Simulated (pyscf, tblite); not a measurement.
**Routes from F–SiH(F)–F + H atom (H•)**

Candidate steps break at most two bonds and form at most two. Each was searched with GFN2-xTB (tblite) first. Structures and frequencies: ωB97X-D3(BJ)/def2-SVP in PySCF. MP2 and CC: frozen core, UHF for open shells. ΔMP2 is the change of the MP2 total energy from the triple- to the quadruple-zeta basis. Energies: CCSD(T)/def2-TZVPP + ΔMP2(QZVPP), kcal/mol, from the separated reactants, doublet surface.

```csv
products,type,ΔE‡,ΔE,ΔG‡ 298 K,ΔG‡ 900 K,ν‡ (cm⁻¹)
F–SiH(F)–F + H•,substitution at Si,16.5,0.0,23.6,38.2,456i
F–SiH•–F + HF,atom transfer,44.9,+25.4,51.7,64.8,951i
```

Candidates for which no direct saddle was found, with how the search ended (this doesn't prove that none exists):
- F–F + F–SiH₂•: products over 85 kcal/mol up at GFN2-xTB; not searched further

Under all of these lies the exit to F–Si•(F)–F + H₂ (barrier +8.5 kcal/mol at ωB97M-D3(BJ)). Plain bond fissions and candidates not yet searched are not listed, and one of them may be faster. Each barrier is that of the saddle found; lower ones may exist. The CCSD(T) − MP2 part came from the unnamed code, without density fitting, on the same reference.
